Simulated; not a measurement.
# CH5BO: molecular dynamics

The plan is to follow the molecule's vibrations and see whether its bonds hold. The start is relaxed first. Runs: 100 steps of 0.5 fs under a Nosé-Hoover thermostat at 50 K; 100 steps of 0.5 fs at constant energy, with velocities drawn for 400 K; 100 steps of 0.5 fs under a Langevin thermostat at 400 K. SMILES of the start: CBO.

Method: RKS B3LYP/def2-TZVP.

## 1. The system as given

Bond lengths: B1–C2 1.600 Å, C2–H3 1.110 Å, C2–H4 1.110 Å, C2–H5 1.110 Å, B1–O6 1.410 Å, O6–H7 1.010 Å, B1–H8 1.190 Å. Angles: B1–C2–H3 109.5°, B1–C2–H4 109.5°, B1–C2–H5 109.5°, H3–C2–H4 109.4°, H3–C2–H5 109.4°, H4–C2–H5 109.4°, C2–B1–O6 120.0°, C2–B1–H8 120.0°, O6–B1–H8 120.0°, B1–O6–H7 109.5°.

As a file:

```xyz
8

B     0.0000    0.0000    0.0000
C     0.0000    0.0000    1.6000
H    -0.9996   -0.3092    1.9705
H     0.7676   -0.7111    1.9705
H     0.2320    1.0203    1.9705
O     1.2211    0.0000   -0.7050
H     1.5209   -0.9519   -0.8599
H    -1.0305    0.0000   -0.5950
```

## 2. Preparing the start

File input.yaml:

```yaml
crystal:
  periodic: [false, false, false]
  atoms:
    - { symbol: B, position_ang: [0.0, 0.0, 0.0] }
    - { symbol: C, position_ang: [0.0, 0.0, 1.6] }
    - { symbol: H, position_ang: [-0.9996, -0.3092, 1.9705] }
    - { symbol: H, position_ang: [0.7676, -0.7111, 1.9705] }
    - { symbol: H, position_ang: [0.232, 1.0203, 1.9705] }
    - { symbol: O, position_ang: [1.2211, 0.0, -0.705] }
    - { symbol: H, position_ang: [1.5209, -0.9519, -0.8599] }
    - { symbol: H, position_ang: [-1.0305, 0.0, -0.595] }
basis:
  gaussian: { orbitals: def2-TZVP }
hamiltonian:
  xc: b3lyp
relax:
  f_tol: 0.02
  max_steps: 40
```

Command:

```sh
dft run input.yaml --threads 2 --pin off --max-ram 3072MiB --backend cpu --events-out ev --progress --plain --runs-dir out
```

The program printed (excerpt; [...] marks lines left out):

```text
Warning: RAYON_NUM_THREADS=2 ignored (pool sized by the plan → 2); use --threads N
[...]
Functional definition: B3LYP
[...]
720 factors; their error is unknown
[...]
mean field -3844.43106236 eV, -141.2802356929 hartree, gradient 1.4e-5 eV, S^2 0.000000; 0 other end points of the search recorded, 0 dependent functions left out
[...]
reference -3844.43129814 eV, -141.2802443574 hartree; 12, 12 occupied and 111, 111 virtual orbitals, 720 factors
relax step   1: F+E_penalty+E_count = -3844.43106236 eV  Δ(F+E_penalty+E_count) = +0.000e0 eV  max|allowed force component| = 2.139e0 eV/Å  Δτ_max = 0.0000 Å  (26 SCF iters, accepted)
[...]
relax step   4: F+E_penalty+E_count = -3844.63046682 eV  Δ(F+E_penalty+E_count) = -5.331e-2 eV  max|allowed force component| = 5.920e-1 eV/Å  Δτ_max = 0.0926 Å  (30 SCF iters, accepted)
[...]
relax step   7: F+E_penalty+E_count = -3845.14002684 eV  Δ(F+E_penalty+E_count) = -3.031e-1 eV  max|allowed force component| = 5.532e-1 eV/Å  Δτ_max = 0.2000 Å  (34 SCF iters, accepted)
[...]
relax step  10: F+E_penalty+E_count = -3845.17419393 eV  Δ(F+E_penalty+E_count) = -7.745e-4 eV  max|allowed force component| = 4.623e-1 eV/Å  Δτ_max = 0.0909 Å  (30 SCF iters, accepted)
[...]
relax step  13: F+E_penalty+E_count = -3845.18778477 eV  Δ(F+E_penalty+E_count) = -7.087e-4 eV  max|allowed force component| = 1.079e-1 eV/Å  Δτ_max = 0.0596 Å  (28 SCF iters, accepted)
[...]
relax step  14: F+E_penalty+E_count = -3845.18720544 eV  Δ(F+E_penalty+E_count) = +5.793e-4 eV  max|allowed force component| = 7.713e-2 eV/Å  Δτ_max = 0.0338 Å  (29 SCF iters, rejected (line search))
[...]
relax step  15: F+E_penalty+E_count = -3845.18850778 eV  Δ(F+E_penalty+E_count) = -7.230e-4 eV  max|allowed force component| = 1.653e-2 eV/Å  Δτ_max = 0.0169 Å  (29 SCF iters, accepted)
720 factors; their error is unknown
[...]
mean field -3845.18850778 eV, -141.3080712987 hartree, gradient 1.9e-5 eV, S^2 0.000000; 1 other end points of the search recorded, 0 dependent functions left out
[...]
reference -3845.18873822 eV, -141.3080797671 hartree; 12, 12 occupied and 111, 111 virtual orbitals, 720 factors
Total energy: -3845.18873822 eV, -141.3080797671 hartree
Atom 0 at    -0.054382     0.011118    -0.044623 Å, force     0.006337    -0.002639     0.011089 eV/Å
Atom 1 at     0.051033    -0.039141     1.519917 Å, force    -0.001182     0.001012    -0.016532 eV/Å
Atom 2 at    -0.819219    -0.551460     1.943002 Å, force     0.000577    -0.000706     0.002459 eV/Å
Atom 3 at     0.952080    -0.526912     1.902894 Å, force     0.003587    -0.000191     0.004571 eV/Å
Atom 4 at     0.017985     0.977028     1.927950 Å, force    -0.002445    -0.000198     0.003040 eV/Å
Atom 5 at     0.904673    -0.464637    -0.880346 Å, force    -0.005116     0.001722    -0.004182 eV/Å
Atom 6 at     1.665884    -0.844219    -0.426078 Å, force    -0.000627    -0.001221     0.003362 eV/Å
Atom 7 at    -1.006554     0.486324    -0.591117 Å, force    -0.001130     0.002221    -0.003807 eV/Å
Dipole moment:     0.207335    -0.102111     0.303605 e Å
```

Run time: 20 s. Hardware: 2 threads of Arm Neoverse V2, shared host; peak memory 0.18 GiB.

Step by step:

| step | energy from step 1 (eV) | largest force component (eV/Å) |
| --- | --- | --- |
| 1 | 0.0000 | 2.1394 |
| 2 | -0.1053 | 1.2357 |
| 3 | -0.1461 | 0.5554 |
| 4 | -0.1994 | 0.5920 |
| 5 | -0.4046 | 1.3405 |
| 6 | -0.4059 | 2.7746 |
| 7 | -0.7090 | 0.5532 |
| 8x | -0.6235 | 1.9547 |
| 9 | -0.7424 | 0.2534 |
| 10 | -0.7431 | 0.4623 |
| 11 | -0.7513 | 0.2485 |
| 12 | -0.7560 | 0.0345 |
| 13 | -0.7567 | 0.1079 |
| 14x | -0.7561 | 0.0771 |
| 15 | -0.7574 | 0.0165 |

Step 1 is the start. 2 steps were tried and not accepted (marked x).

After: Bond lengths: B1–C2 1.569 Å, C2–H3 1.095 Å, C2–H4 1.094 Å, C2–H5 1.096 Å, B1–O6 1.358 Å, O6–H7 0.964 Å, B1–H8 1.196 Å. Angles: B1–C2–H3 110.3°, B1–C2–H4 114.8°, B1–C2–H5 109.9°, H3–C2–H4 108.1°, H3–C2–H5 105.4°, H4–C2–H5 107.9°, C2–B1–O6 123.7°, C2–B1–H8 121.5°, O6–B1–H8 114.8°, B1–O6–H7 113.9°.

## 3. Run 1

100 steps of 0.5 fs under a Nosé-Hoover thermostat at 50 K, from the relaxed start.

File input.yaml:

```yaml
crystal:
  periodic: [false, false, false]
  atoms:
    - { symbol: B, position_ang: [-0.054382, 0.011118, -0.044623] }
    - { symbol: C, position_ang: [0.051033, -0.039141, 1.519917] }
    - { symbol: H, position_ang: [-0.819219, -0.55146, 1.943002] }
    - { symbol: H, position_ang: [0.95208, -0.526912, 1.902894] }
    - { symbol: H, position_ang: [0.017985, 0.977028, 1.92795] }
    - { symbol: O, position_ang: [0.904673, -0.464637, -0.880346] }
    - { symbol: H, position_ang: [1.665884, -0.844219, -0.426078] }
    - { symbol: H, position_ang: [-1.006554, 0.486324, -0.591117] }
basis:
  gaussian: { orbitals: def2-TZVP }
hamiltonian:
  xc: b3lyp
md:
  timestep: 0.5
  n_steps: 100
  ensemble: nvt_nose_hoover
  temperature: 50.0
  initial_velocities: maxwell_boltzmann
  seed: 70998
```

Command:

```sh
dft run input.yaml --threads 2 --pin off --max-ram 3072MiB --backend cpu --events-out ev --progress --plain --runs-dir out
```

The program printed (excerpt; [...] marks lines left out):

```text
Warning: RAYON_NUM_THREADS=2 ignored (pool sized by the plan → 2); use --threads N
[...]
[... 1 set-up line as earlier in the session ...]
[...]
720 factors; their error is unknown
[...]
mean field -3845.18851620 eV, -141.3080716081 hartree, gradient 6.6e-6 eV, S^2 0.000000; 0 other end points of the search recorded, 0 dependent functions left out
[...]
reference -3845.18874460 eV, -141.3080800014 hartree; 12, 12 occupied and 111, 111 virtual orbitals, 720 factors
md step     0: t =     0.00 fs  T =    50.0 K  F+E_penalty+E_count = -3845.18851620 eV  E_kin = 0.038778 eV  conserved = -3845.14973820 eV  (26 SCF iters)
[...]
md step    12: t =     6.00 fs  T =    11.7 K  F+E_penalty+E_count = -3845.15866882 eV  E_kin = 0.009050 eV  conserved = -3845.14963017 eV  (30 SCF iters)
[...]
md step    24: t =    12.00 fs  T =    32.7 K  F+E_penalty+E_count = -3845.17495748 eV  E_kin = 0.025341 eV  conserved = -3845.14971390 eV  (30 SCF iters)
[...]
md step    36: t =    18.00 fs  T =    13.7 K  F+E_penalty+E_count = -3845.15999715 eV  E_kin = 0.010610 eV  conserved = -3845.14964094 eV  (30 SCF iters)
[...]
md step    48: t =    24.00 fs  T =    32.6 K  F+E_penalty+E_count = -3845.17449387 eV  E_kin = 0.025296 eV  conserved = -3845.14968641 eV  (31 SCF iters)
md step    49: t =    24.50 fs  T =    33.1 K  F+E_penalty+E_count = -3845.17487165 eV  E_kin = 0.025705 eV  conserved = -3845.14968673 eV  (31 SCF iters)
```

## 4. The log goes on: dynamics from the start

Output, continued (excerpt; [...] marks lines left out):

```text
md step    50: t =    25.00 fs  T =    33.3 K  F+E_penalty+E_count = -3845.17497734 eV  E_kin = 0.025843 eV  conserved = -3845.14968818 eV  (30 SCF iters)
[...]
md step    62: t =    31.00 fs  T =    26.5 K  F+E_penalty+E_count = -3845.16929919 eV  E_kin = 0.020572 eV  conserved = -3845.14965213 eV  (30 SCF iters)
[...]
md step    74: t =    37.00 fs  T =    30.6 K  F+E_penalty+E_count = -3845.17195566 eV  E_kin = 0.023719 eV  conserved = -3845.14967741 eV  (30 SCF iters)
[...]
md step    86: t =    43.00 fs  T =    15.7 K  F+E_penalty+E_count = -3845.16004535 eV  E_kin = 0.012196 eV  conserved = -3845.14964776 eV  (30 SCF iters)
[...]
md step    98: t =    49.00 fs  T =    31.0 K  F+E_penalty+E_count = -3845.17136748 eV  E_kin = 0.024066 eV  conserved = -3845.14967931 eV  (30 SCF iters)
[...]
md step   100: t =    50.00 fs  T =    30.3 K  F+E_penalty+E_count = -3845.17065240 eV  E_kin = 0.023477 eV  conserved = -3845.14967604 eV  (46 SCF iters)
Total energy: -3845.17088188 eV, -141.3074235586 hartree
Atom 0 at    -0.050153     0.017742    -0.044310 Å, force     0.210405    -0.127412     0.117945 eV/Å
Atom 1 at     0.051532    -0.042158     1.523571 Å, force    -0.281653    -0.116797    -0.061925 eV/Å
Atom 2 at    -0.774004    -0.610834     1.973697 Å, force    -0.008099     0.067890    -0.177805 eV/Å
Atom 3 at     0.974150    -0.475138     1.922687 Å, force     0.045705     0.197681    -0.044325 eV/Å
Atom 4 at    -0.087565     0.981975     1.885964 Å, force     0.183361    -0.024537     0.193302 eV/Å
Atom 5 at     0.902285    -0.466180    -0.881462 Å, force     0.124703    -0.147779    -0.062751 eV/Å
Atom 6 at     1.647993    -0.908337    -0.452837 Å, force    -0.148461     0.123886     0.013356 eV/Å
Atom 7 at    -0.963786     0.542499    -0.602039 Å, force    -0.125960     0.027069     0.022202 eV/Å
Dipole moment:     0.197853    -0.129322     0.295899 e Å
```

It took 2 min on 2 threads of Arm Neoverse V2, shared host; peak memory 0.19 GiB.

## 5. The trajectory

The trajectory, every 8 steps (energies from step 0):

| time (fs) | T (K) | potential energy change (meV/atom) | conserved energy change (meV/atom) |
| --- | --- | --- | --- |
| 0.0 | 50 | 0.0 | 0.00 |
| 4.0 | 23 | 2.6 | 0.01 |
| 8.0 | 13 | 3.6 | 0.01 |
| 12.0 | 33 | 1.7 | 0.00 |
| 16.0 | 19 | 3.0 | 0.01 |
| 20.0 | 17 | 3.2 | 0.01 |
| 24.0 | 33 | 1.8 | 0.01 |
| 28.0 | 27 | 2.3 | 0.01 |
| 32.0 | 30 | 2.1 | 0.01 |
| 36.0 | 33 | 1.8 | 0.01 |
| 40.0 | 18 | 3.4 | 0.01 |
| 44.0 | 20 | 3.2 | 0.01 |
| 48.0 | 31 | 2.2 | 0.01 |
| 50.0 | 30 | 2.2 | 0.01 |

time (fs), T (K) and a bar:
```
      0.0         50 ##############################
      2.0         40 #######################
      4.5         19 #######
      6.5         11 
      8.5         15 ###
     11.0         29 ##############
     13.0         32 #################
     15.0         24 ##########
     17.5         14 ###
     19.5         15 ###
     21.5         24 ###########
     24.0         33 #################
     26.0         33 #################
     28.5         26 ############
     30.5         25 ###########
     32.5         31 ################
     35.0         35 ###################
     37.0         31 ###############
     39.0         23 #########
     41.5         13 ##
     43.5         18 #####
     45.5         25 ###########
     48.0         31 ###############
     50.0         30 ###############
```

## 6. Snapshots as a file

Extended XYZ, with forces in eV/Å:

```xyz
8
time_fs=6.0 T=12 dE=0.0298
B    -0.044    0.022   -0.044   -0.579   -0.154   -0.047
C     0.049   -0.037    1.509    0.139   -0.225    0.632
H    -0.793   -0.565    1.974   -0.171    0.021   -0.308
H     0.932   -0.556    1.896    0.179    0.187   -0.036
H     0.000    0.960    1.958    0.131    0.077   -0.057
O     0.901   -0.472   -0.879    0.303    0.078    0.112
H     1.679   -0.793   -0.401   -0.107   -0.041   -0.162
H    -1.030    0.464   -0.562    0.106    0.057   -0.133
8
time_fs=12.5 T=33 dE=0.0133
B    -0.050    0.028   -0.045   -0.132   -0.261   -0.068
C     0.051   -0.040    1.514    0.231    0.173    0.177
H    -0.818   -0.575    1.912    0.040   -0.001    0.026
H     0.962   -0.530    1.878   -0.102   -0.019    0.022
H     0.019    0.960    1.969   -0.065   -0.094   -0.091
O     0.901   -0.476   -0.877   -0.012    0.273    0.036
H     1.690   -0.768   -0.408    0.020   -0.135   -0.016
H    -1.026    0.463   -0.579    0.021    0.063   -0.086
8
time_fs=19.0 T=14 dE=0.0283
B    -0.061    0.025   -0.048    0.388   -0.112   -0.012
C     0.058   -0.039    1.523   -0.191    0.102   -0.666
H    -0.831   -0.585    1.857    0.138   -0.022    0.335
H     0.974   -0.515    1.873   -0.037   -0.190    0.114
H     0.016    0.957    1.960   -0.144    0.140    0.109
O     0.902   -0.474   -0.873   -0.210    0.226   -0.148
H     1.693   -0.789   -0.428    0.043   -0.114    0.132
H    -1.009    0.482   -0.623    0.013   -0.030    0.136
8
time_fs=25.0 T=33 dE=0.0135
B    -0.060    0.018   -0.051    0.279    0.061    0.210
C     0.061   -0.035    1.517   -0.331   -0.126    0.023
H    -0.799   -0.597    1.907    0.005    0.062    0.014
H     0.957   -0.544    1.897   -0.020    0.228   -0.072
H    -0.027    0.964    1.969    0.126   -0.173   -0.080
O     0.901   -0.469   -0.872    0.191   -0.106   -0.195
H     1.675   -0.835   -0.425   -0.141    0.040    0.010
H    -0.992    0.495   -0.626   -0.108    0.013    0.089
8
time_fs=31.0 T=27 dE=0.0192
B    -0.053    0.014   -0.049   -0.311    0.260    0.092
C     0.055   -0.035    1.510   -0.153   -0.373    0.416
H    -0.770   -0.595    1.965   -0.197   -0.028   -0.215
H     0.951   -0.518    1.905    0.254    0.116   -0.073
H    -0.037    0.951    1.964    0.113    0.225   -0.059
O     0.902   -0.465   -0.875    0.227   -0.230   -0.113
H     1.637   -0.880   -0.406    0.000    0.066   -0.075
H    -1.000    0.508   -0.596    0.067   -0.035    0.026
8
time_fs=37.5 T=29 dE=0.0179
B    -0.051    0.017   -0.043   -0.044    0.002   -0.105
C     0.045   -0.044    1.516    0.379    0.200    0.242
H    -0.791   -0.597    1.959    0.118    0.016   -0.025
H     1.000   -0.445    1.884   -0.205   -0.172    0.016
H    -0.013    0.976    1.924   -0.151   -0.097   -0.081
O     0.907   -0.465   -0.881   -0.279    0.016    0.126
H     1.611   -0.913   -0.403    0.208   -0.009   -0.013
H    -1.000    0.517   -0.563   -0.026    0.044   -0.161
8
time_fs=44.0 T=20 dE=0.0254
B    -0.053    0.020   -0.040    0.136   -0.189   -0.226
C     0.046   -0.047    1.526    0.203    0.363   -0.562
H    -0.791   -0.603    1.947    0.008   -0.042    0.166
H     1.004   -0.436    1.877   -0.082   -0.163    0.184
H    -0.038    0.991    1.868   -0.084   -0.073    0.227
O     0.908   -0.466   -0.883   -0.362    0.089    0.196
H     1.623   -0.924   -0.428    0.062    0.057    0.016
H    -0.995    0.534   -0.579    0.119   -0.043    0.000
8
time_fs=50.0 T=30 dE=0.0179
B    -0.050    0.018   -0.044    0.210   -0.127    0.118
C     0.051   -0.042    1.524   -0.282   -0.117   -0.062
H    -0.774   -0.611    1.974   -0.008    0.068   -0.178
H     0.974   -0.475    1.923    0.046    0.198   -0.044
H    -0.088    0.982    1.886    0.183   -0.025    0.193
O     0.902   -0.466   -0.881    0.125   -0.148   -0.063
H     1.648   -0.908   -0.453   -0.148    0.124    0.013
H    -0.964    0.542   -0.602   -0.126    0.027    0.022
```

On run 1: Against a set 50 K the second half averages 27 K with a spread of 6 K; 2 meV/atom has gone into potential energy, and a thermostat that acts over some 100 fs has not made it up in 50 fs. The conserved energy strays from its start by at most 0.01 meV/atom, 0.6 % of the mean kinetic energy, which is good for a step of 0.5 fs. No bond forms or breaks.

## 7. Run 2

100 steps of 0.5 fs at constant energy, with velocities drawn for 400 K, from the relaxed start.

input.yaml, as its differences from that of step 3:

```diff
@@ -18,5 +18,5 @@
   n_steps: 100
-  ensemble: nvt_nose_hoover
-  temperature: 50.0
+  ensemble: nve
+  temperature: 400.0
   initial_velocities: maxwell_boltzmann
-  seed: 70998
+  seed: 862964
```

Command:

```sh
dft run input.yaml --threads 2 --pin off --max-ram 3072MiB --backend cpu --events-out ev --progress --plain --runs-dir out
```

The program printed (excerpt; [...] marks lines left out):

```text
Warning: RAYON_NUM_THREADS=2 ignored (pool sized by the plan → 2); use --threads N
[...]
[... 1 set-up line as earlier in the session ...]
[...]
720 factors; their error is unknown
[...]
mean field -3845.18851620 eV, -141.3080716081 hartree, gradient 6.6e-6 eV, S^2 0.000000; 0 other end points of the search recorded, 0 dependent functions left out
[...]
reference -3845.18874460 eV, -141.3080800014 hartree; 12, 12 occupied and 111, 111 virtual orbitals, 720 factors
md step     0: t =     0.00 fs  T =   400.0 K  F+E_penalty+E_count = -3845.18851620 eV  E_kin = 0.310224 eV  conserved = -3844.87829221 eV  (26 SCF iters)
[...]
md step    12: t =     6.00 fs  T =   179.4 K  F+E_penalty+E_count = -3845.01688501 eV  E_kin = 0.139158 eV  conserved = -3844.87772747 eV  (30 SCF iters)
[...]
md step    24: t =    12.00 fs  T =   242.4 K  F+E_penalty+E_count = -3845.06590271 eV  E_kin = 0.187985 eV  conserved = -3844.87791722 eV  (30 SCF iters)
[...]
md step    36: t =    18.00 fs  T =   179.6 K  F+E_penalty+E_count = -3845.01692544 eV  E_kin = 0.139308 eV  conserved = -3844.87761737 eV  (31 SCF iters)
[...]
md step    48: t =    24.00 fs  T =   256.2 K  F+E_penalty+E_count = -3845.07629931 eV  E_kin = 0.198729 eV  conserved = -3844.87757072 eV  (46 SCF iters)
md step    49: t =    24.50 fs  T =   253.0 K  F+E_penalty+E_count = -3845.07369285 eV  E_kin = 0.196219 eV  conserved = -3844.87747373 eV  (31 SCF iters)
```

## 8. The log goes on: dynamics from the start

Output, continued (excerpt; [...] marks lines left out):

```text
md step    50: t =    25.00 fs  T =   252.8 K  F+E_penalty+E_count = -3845.07349441 eV  E_kin = 0.196054 eV  conserved = -3844.87744074 eV  (30 SCF iters)
[...]
md step    62: t =    31.00 fs  T =   184.1 K  F+E_penalty+E_count = -3845.01994194 eV  E_kin = 0.142743 eV  conserved = -3844.87719910 eV  (31 SCF iters)
[...]
md step    74: t =    37.00 fs  T =   190.7 K  F+E_penalty+E_count = -3845.02533924 eV  E_kin = 0.147913 eV  conserved = -3844.87742660 eV  (31 SCF iters)
[...]
md step    86: t =    43.00 fs  T =   169.9 K  F+E_penalty+E_count = -3845.00943003 eV  E_kin = 0.131748 eV  conserved = -3844.87768171 eV  (31 SCF iters)
[...]
md step    98: t =    49.00 fs  T =   189.3 K  F+E_penalty+E_count = -3845.02466068 eV  E_kin = 0.146849 eV  conserved = -3844.87781187 eV  (30 SCF iters)
[...]
md step   100: t =    50.00 fs  T =   188.5 K  F+E_penalty+E_count = -3845.02405264 eV  E_kin = 0.146163 eV  conserved = -3844.87788997 eV  (44 SCF iters)
Total energy: -3845.02427988 eV, -141.3020360347 hartree
Atom 0 at     0.017421     0.117173    -0.021114 Å, force    -0.556868    -0.243220    -1.336048 eV/Å
Atom 1 at     0.045791    -0.029637     1.503742 Å, force     0.375381    -0.946943     0.782297 eV/Å
Atom 2 at    -0.363905    -1.050773     1.715636 Å, force     0.046622     0.614679    -0.116644 eV/Å
Atom 3 at     1.049705    -0.065123     1.949153 Å, force    -0.073623     0.168066    -0.044159 eV/Å
Atom 4 at    -0.564309     0.682883     2.035836 Å, force    -0.156150     0.237482     0.225495 eV/Å
Atom 5 at     0.850988    -0.537312    -0.878042 Å, force     1.096043     0.263959     0.718918 eV/Å
Atom 6 at     1.658433    -0.795663    -0.396132 Å, force    -0.306740    -0.374812    -0.424981 eV/Å
Atom 7 at    -0.825236     0.672325    -0.643795 Å, force    -0.424664     0.280790     0.195122 eV/Å
Dipole moment:     0.233039    -0.070345     0.352529 e Å
```

Wall time 2 min (2 threads of Arm Neoverse V2, shared host); peak memory 0.19 GiB.

## 9. What the atoms did

One step in 8; energies are changes from step 0:

| time (fs) | T (K) | potential energy change (meV/atom) | total energy change (meV/atom) |
| --- | --- | --- | --- |
| 0.0 | 400 | 0.0 | 0.00 |
| 4.0 | 220 | 17.5 | 0.11 |
| 8.0 | 131 | 26.2 | 0.14 |
| 12.0 | 242 | 15.3 | 0.05 |
| 16.0 | 215 | 18.0 | 0.07 |
| 20.0 | 167 | 22.7 | 0.14 |
| 24.0 | 256 | 14.0 | 0.09 |
| 28.0 | 273 | 12.4 | 0.04 |
| 32.0 | 197 | 19.8 | 0.09 |
| 36.0 | 178 | 21.6 | 0.13 |
| 40.0 | 196 | 19.8 | 0.06 |
| 44.0 | 188 | 20.6 | 0.05 |
| 48.0 | 176 | 21.8 | 0.09 |
| 50.0 | 188 | 20.6 | 0.05 |

time (fs), T (K) and a bar:
```
      0.0        400 ##############################
      2.0        316 #####################
      4.5        209 #########
      6.5        166 ####
      8.5        132 
     11.0        226 ###########
     13.0        234 ###########
     15.0        213 #########
     17.5        195 #######
     19.5        156 ###
     21.5        234 ###########
     24.0        256 ##############
     26.0        263 ###############
     28.5        260 ##############
     30.5        188 ######
     32.5        206 ########
     35.0        189 ######
     37.0        191 #######
     39.0        222 ##########
     41.5        150 ##
     43.5        181 #####
     45.5        178 #####
     48.0        176 #####
     50.0        188 ######
```

(Continued in part 2 of 2.)
